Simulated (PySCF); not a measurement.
# BH4−: NMR shifts at several levels of theory, part 2 of 2

PySCF 2.14.0. Atoms count from 0. The steps go on from the part before.

## Step 9: Nuclear shieldings: B97-2/pcSseg-2

What the job is given:

```
{"job": {"kind": "nmr", "xc": "B97-2", "basis": "pcSseg-2", "pop": false}, "charge": -1, "multiplicity": 1}
B      0.003479     0.001115    -0.006871
H     -0.797952    -0.835735    -0.482061
H      0.168810    -0.225522     1.213668
H     -0.459399     1.154941    -0.158265
H      1.102302    -0.089099    -0.600840
```

Method: GIAO B97-2/pcSseg-2 NMR shielding, non-relativistic, gas phase.

What it wrote:

```text
coarse grid: 3568 points
cycle   1  E = -27.1785343430  dE = -2.774e-01  |g| = 4.010e-01  |ddm| = 1.147e+00
cycle   2  E = -27.1757963290  dE =  2.738e-03  |g| = 4.301e-01  |ddm| = 8.899e-01
cycle   3  E = -27.2506811915  dE = -7.488e-02  |g| = 4.854e-03  |ddm| = 4.298e-01
cycle   4  E = -27.2506878548  dE = -6.663e-06  |g| = 6.594e-04  |ddm| = 9.262e-03
final grid: 32696 points
cycle   5  E = -27.2541867402  dE = -2.133e-05  |g| = 1.193e-03  |ddm| = 1.507e-02
cycle   6  E = -27.2541868099  dE = -6.973e-08  |g| = 9.068e-04  |ddm| = 1.677e-03
cycle   7  E = -27.2541870854  dE = -2.755e-07  |g| = 1.634e-04  |ddm| = 8.991e-04
cycle   8  E = -27.2541870956  dE = -1.023e-08  |g| = 1.293e-05  |ddm| = 1.664e-04
cycle   9  E = -27.2541870957  dE = -6.713e-11  |g| = 2.470e-06  |ddm| = 1.505e-05
converged SCF energy = -27.2541870957

GIAO shielding tensors (ppm)
atom      isotropic    diamagn.    paramagn.     s11        s22        s33       span
  0 B      151.261     185.014     -33.753    151.259    151.261    151.263      0.004
  1 H       31.625      29.789       1.837     30.450     30.451     33.975      3.524
  2 H       31.625      29.788       1.838     30.451     30.451     33.975      3.524
  3 H       31.625      29.788       1.837     30.450     30.450     33.974      3.524
  4 H       31.626      29.790       1.836     30.451     30.451     33.975      3.524
```

Wall time 1.8 s (1 thread, shared host).

This run: δ B0 -51.1, H1 -0.27 ppm (means over like atoms).

## Step 10: NMR shieldings: CAM-B3LYP/pcSseg-2

What the job is given:

```
{"job": {"kind": "nmr", "xc": "CAM-B3LYP", "basis": "pcSseg-2", "pop": false}, "charge": -1, "multiplicity": 1}
B      0.003479     0.001115    -0.006871
H     -0.797952    -0.835735    -0.482061
H      0.168810    -0.225522     1.213668
H     -0.459399     1.154941    -0.158265
H      1.102302    -0.089099    -0.600840
```

Method: GIAO CAM-B3LYP/pcSseg-2 NMR shielding, non-relativistic, gas phase.

What it wrote:

```text
coarse grid: 3568 points
cycle   1  E = -27.1897478812  dE = -3.132e-01  |g| = 3.330e-01  |ddm| = 1.114e+00
cycle   2  E = -27.2165929304  dE = -2.685e-02  |g| = 2.557e-01  |ddm| = 6.334e-01
cycle   3  E = -27.2401222476  dE = -2.353e-02  |g| = 7.402e-03  |ddm| = 2.172e-01
cycle   4  E = -27.2401509842  dE = -2.874e-05  |g| = 9.246e-04  |ddm| = 2.271e-02
cycle   5  E = -27.2401514963  dE = -5.121e-07  |g| = 8.489e-05  |ddm| = 4.016e-03
final grid: 32696 points
cycle   6  E = -27.2443943984  dE = -6.164e-06  |g| = 8.123e-04  |ddm| = 8.209e-03
cycle   7  E = -27.2443945097  dE = -1.113e-07  |g| = 5.719e-04  |ddm| = 1.320e-03
cycle   8  E = -27.2443946191  dE = -1.095e-07  |g| = 3.708e-05  |ddm| = 5.005e-04
cycle   9  E = -27.2443946197  dE = -5.818e-10  |g| = 2.837e-06  |ddm| = 9.579e-05
converged SCF energy = -27.2443946197

GIAO shielding tensors (ppm)
atom      isotropic    diamagn.    paramagn.     s11        s22        s33       span
  0 B      150.947     182.362     -31.415    150.945    150.947    150.949      0.004
  1 H       31.566      29.389       2.178     30.327     30.327     34.046      3.719
  2 H       31.566      29.387       2.180     30.327     30.327     34.046      3.719
  3 H       31.566      29.389       2.177     30.326     30.326     34.046      3.719
  4 H       31.567      29.391       2.175     30.327     30.327     34.046      3.719
```

Wall time 1.9 s (1 thread, shared host).

In short: δ B0 -53.1, H1 -0.23 ppm (means over like atoms).

## Step 11: Shielding tensors: wB97X-D/pcSseg-2

What the job is given:

```
{"job": {"kind": "nmr", "xc": "wB97X-D", "basis": "pcSseg-2", "pop": false}, "charge": -1, "multiplicity": 1}
B      0.003479     0.001115    -0.006871
H     -0.797952    -0.835735    -0.482061
H      0.168810    -0.225522     1.213668
H     -0.459399     1.154941    -0.158265
H      1.102302    -0.089099    -0.600840
```

Level: GIAO wB97X-D/pcSseg-2 NMR shielding, non-relativistic, gas phase.

What it wrote:

```text
coarse grid: 3568 points
cycle   1  E = -27.2120941987  dE = -3.167e-01  |g| = 3.047e-01  |ddm| = 1.116e+00
cycle   2  E = -27.2449398509  dE = -3.285e-02  |g| = 1.840e-01  |ddm| = 5.113e-01
cycle   3  E = -27.2559626510  dE = -1.102e-02  |g| = 1.353e-02  |ddm| = 1.359e-01
cycle   4  E = -27.2560914359  dE = -1.288e-04  |g| = 3.239e-03  |ddm| = 4.602e-02
cycle   5  E = -27.2560969714  dE = -5.536e-06  |g| = 2.582e-04  |ddm| = 1.277e-02
final grid: 32696 points
cycle   6  E = -27.2597558661  dE = -2.011e-05  |g| = 2.129e-03  |ddm| = 1.578e-02
cycle   7  E = -27.2597567460  dE = -8.799e-07  |g| = 1.109e-03  |ddm| = 3.481e-03
cycle   8  E = -27.2597571627  dE = -4.167e-07  |g| = 1.313e-04  |ddm| = 9.591e-04
cycle   9  E = -27.2597571694  dE = -6.725e-09  |g| = 1.096e-05  |ddm| = 3.625e-04
cycle  10  E = -27.2597571695  dE = -1.179e-10  |g| = 2.501e-06  |ddm| = 6.266e-05
converged SCF energy = -27.2597571695

GIAO shielding tensors (ppm)
atom      isotropic    diamagn.    paramagn.     s11        s22        s33       span
  0 B      152.479     183.777     -31.297    152.474    152.481    152.482      0.008
  1 H       31.554      29.508       2.045     30.293     30.293     34.075      3.782
  2 H       31.554      29.508       2.047     30.293     30.294     34.076      3.783
  3 H       31.554      29.509       2.045     30.292     30.293     34.075      3.783
  4 H       31.555      29.511       2.044     30.294     30.294     34.077      3.783
```

It took 1.6 s on 1 thread, shared host.

This run: δ B0 -52.5, H1 -0.20 ppm (means over like atoms).

## Step 12: NMR shieldings: LDA/pcSseg-1

What the job is given:

```
{"job": {"kind": "nmr", "xc": "LDA", "basis": "pcSseg-1", "pop": false}, "charge": -1, "multiplicity": 1}
B      0.003479     0.001115    -0.006871
H     -0.797952    -0.835735    -0.482061
H      0.168810    -0.225522     1.213668
H     -0.459399     1.154941    -0.158265
H      1.102302    -0.089099    -0.600840
```

Method: GIAO LDA/pcSseg-1 NMR shielding, non-relativistic, gas phase.

What it wrote:

```text
coarse grid: 3568 points
cycle   1  E = -26.7851434499  dE = -2.270e-01  |g| = 5.261e-01  |ddm| = 1.578e+00
cycle   2  E = -26.6817987557  dE =  1.033e-01  |g| = 7.182e-01  |ddm| = 1.637e+00
cycle   3  E = -26.8978744101  dE = -2.161e-01  |g| = 1.376e-02  |ddm| = 1.057e+00
cycle   4  E = -26.8979622461  dE = -8.784e-05  |g| = 4.747e-04  |ddm| = 3.814e-02
cycle   5  E = -26.8979623087  dE = -6.255e-08  |g| = 5.766e-05  |ddm| = 1.119e-03
final grid: 32696 points
cycle   6  E = -26.9085570608  dE = -2.443e-06  |g| = 1.225e-03  |ddm| = 5.360e-03
cycle   7  E = -26.9085564267  dE =  6.341e-07  |g| = 1.842e-03  |ddm| = 3.603e-03
cycle   8  E = -26.9085576647  dE = -1.238e-06  |g| = 5.244e-05  |ddm| = 2.012e-03
cycle   9  E = -26.9085576660  dE = -1.345e-09  |g| = 4.881e-06  |ddm| = 8.838e-05
cycle  10  E = -26.9085576660  dE = -9.280e-12  |g| = 1.397e-06  |ddm| = 1.258e-05
converged SCF energy = -26.9085576660

GIAO shielding tensors (ppm)
atom      isotropic    diamagn.    paramagn.     s11        s22        s33       span
  0 B      151.953     190.346     -38.393    151.951    151.952    151.954      0.003
  1 H       31.249      29.834       1.414     30.031     30.031     33.684      3.654
  2 H       31.249      29.834       1.415     30.031     30.031     33.684      3.654
  3 H       31.248      29.834       1.414     30.030     30.030     33.684      3.653
  4 H       31.249      29.835       1.414     30.031     30.031     33.684      3.654
```

It took 0.5 s on 1 thread, shared host.

Key values: δ B0 -59.0, H1 -0.42 ppm (means over like atoms).

## Step 13: NMR shieldings: BLYP/pcSseg-1

What the job is given:

```
{"job": {"kind": "nmr", "xc": "BLYP", "basis": "pcSseg-1", "pop": false}, "charge": -1, "multiplicity": 1}
B      0.003479     0.001115    -0.006871
H     -0.797952    -0.835735    -0.482061
H      0.168810    -0.225522     1.213668
H     -0.459399     1.154941    -0.158265
H      1.102302    -0.089099    -0.600840
```

Level: GIAO BLYP/pcSseg-1 NMR shielding, non-relativistic, gas phase.

What it wrote:

```text
coarse grid: 3568 points
cycle   1  E = -27.1079336931  dE = -2.299e-01  |g| = 4.872e-01  |ddm| = 1.587e+00
cycle   2  E = -27.0203996299  dE =  8.753e-02  |g| = 6.666e-01  |ddm| = 1.623e+00
cycle   3  E = -27.2092533212  dE = -1.889e-01  |g| = 5.326e-03  |ddm| = 1.023e+00
cycle   4  E = -27.2092675122  dE = -1.419e-05  |g| = 8.397e-04  |ddm| = 2.559e-02
cycle   5  E = -27.2092677271  dE = -2.149e-07  |g| = 1.565e-04  |ddm| = 1.207e-03
final grid: 32696 points
cycle   6  E = -27.2179409565  dE = -5.693e-06  |g| = 1.046e-03  |ddm| = 6.520e-03
cycle   7  E = -27.2179406171  dE =  3.393e-07  |g| = 1.495e-03  |ddm| = 3.442e-03
cycle   8  E = -27.2179414660  dE = -8.489e-07  |g| = 7.622e-05  |ddm| = 1.756e-03
cycle   9  E = -27.2179414687  dE = -2.634e-09  |g| = 6.823e-06  |ddm| = 1.154e-04
cycle  10  E = -27.2179414687  dE = -1.586e-11  |g| = 2.100e-06  |ddm| = 1.397e-05
converged SCF energy = -27.2179414687

GIAO shielding tensors (ppm)
atom      isotropic    diamagn.    paramagn.     s11        s22        s33       span
  0 B      145.615     188.077     -42.462    145.613    145.615    145.617      0.004
  1 H       31.652      30.395       1.257     30.643     30.643     33.669      3.026
  2 H       31.652      30.395       1.257     30.643     30.643     33.669      3.026
  3 H       31.651      30.394       1.257     30.643     30.643     33.669      3.026
  4 H       31.652      30.395       1.257     30.643     30.643     33.669      3.026
```

It took 0.7 s on 1 thread, shared host.

Key values: δ B0 -52.8, H1 -0.29 ppm (means over like atoms).

## Step 14: Nuclear shieldings: BP86/pcSseg-1

What the job is given:

```
{"job": {"kind": "nmr", "xc": "BP86", "basis": "pcSseg-1", "pop": false}, "charge": -1, "multiplicity": 1}
B      0.003479     0.001115    -0.006871
H     -0.797952    -0.835735    -0.482061
H      0.168810    -0.225522     1.213668
H     -0.459399     1.154941    -0.158265
H      1.102302    -0.089099    -0.600840
```

With the program's defaults for keys left out, this is: GIAO BP86/pcSseg-1 NMR shielding, non-relativistic, gas phase.

What it wrote:

```text
coarse grid: 3568 points
cycle   1  E = -27.1424823928  dE = -2.358e-01  |g| = 4.837e-01  |ddm| = 1.576e+00
cycle   2  E = -27.0751993146  dE =  6.728e-02  |g| = 6.347e-01  |ddm| = 1.537e+00
cycle   3  E = -27.2431561789  dE = -1.680e-01  |g| = 7.797e-03  |ddm| = 9.356e-01
cycle   4  E = -27.2431873616  dE = -3.118e-05  |g| = 1.236e-03  |ddm| = 3.138e-02
cycle   5  E = -27.2431878553  dE = -4.938e-07  |g| = 1.803e-04  |ddm| = 1.567e-03
final grid: 32696 points
cycle   6  E = -27.2505766070  dE = -4.383e-06  |g| = 5.867e-04  |ddm| = 8.301e-03
cycle   7  E = -27.2505767100  dE = -1.030e-07  |g| = 3.458e-04  |ddm| = 1.046e-03
cycle   8  E = -27.2505767350  dE = -2.501e-08  |g| = 1.487e-04  |ddm| = 5.020e-04
cycle   9  E = -27.2505767436  dE = -8.555e-09  |g| = 4.834e-06  |ddm| = 1.781e-04
cycle  10  E = -27.2505767436  dE = -7.724e-12  |g| = 2.151e-06  |ddm| = 1.328e-05
converged SCF energy = -27.2505767436

GIAO shielding tensors (ppm)
atom      isotropic    diamagn.    paramagn.     s11        s22        s33       span
  0 B      149.208     189.040     -39.832    149.207    149.208    149.210      0.004
  1 H       31.545      30.221       1.324     30.452     30.453     33.731      3.279
  2 H       31.545      30.221       1.325     30.453     30.453     33.731      3.278
  3 H       31.545      30.221       1.324     30.452     30.452     33.731      3.278
  4 H       31.546      30.222       1.324     30.453     30.453     33.731      3.278
```

Run time: 0.6 s. Hardware: 1 thread, shared host.

In short: δ B0 -53.9, H1 -0.28 ppm (means over like atoms).

## Step 15: Side by side: NMR shifts

Shifts (ppm), means over like atoms, with basis size and wall time:

```
               run     H1     B0  functions   time
      PBE/pcSseg-2  -0.34  -58.1         92  2.3 s
      KT2/pcSseg-2  -0.37  -55.4         92  2.3 s
      KT3/pcSseg-2  -0.37  -52.7         92  2.2 s
    B3LYP/pcSseg-2  -0.25  -52.5         92  1.5 s
 mPW1PW91/pcSseg-2  -0.28  -52.4         92  1.6 s
     WP04/pcSseg-2  -0.49  -45.6         92  1.5 s
    B97-2/pcSseg-2  -0.27  -51.1         92  1.8 s
CAM-B3LYP/pcSseg-2  -0.23  -53.1         92  1.9 s
  wB97X-D/pcSseg-2  -0.20  -52.5         92  1.6 s
      LDA/pcSseg-1  -0.42  -59.0         37  0.5 s
     BLYP/pcSseg-1  -0.29  -52.8         37  0.7 s
     BP86/pcSseg-1  -0.28  -53.9         37  0.6 s
```

## Step 16: Outcome

The summary covers parts 1 to 2.

```
                                                             quantity                       value
                                                          point group                          Td
                                 rotational constants (main isotopes)  119.90, 119.90, 119.89 GHz
1H shifts against TMS (PBE/pcSseg-2, means over atoms taken as alike)                   -0.34 ppm
                           11B shifts against BF3·OEt2 (PBE/pcSseg-2)                   -58.1 ppm
                                             range of the shift of B0          -59.0 to -45.6 ppm
```

Single values in the summary come from the first run of each kind that ended normally (PBE/pcSseg-2), which need not be the best level. Relaxing lowered the energy by 0.022 eV in 3 steps; the close pair that moved most is B0–H4, from 1.228 to 1.252 Å. Across the 12 runs the shift of B0 moves most, between -59.0 (LDA/pcSseg-1) and -45.6 ppm (WP04/pcSseg-2).
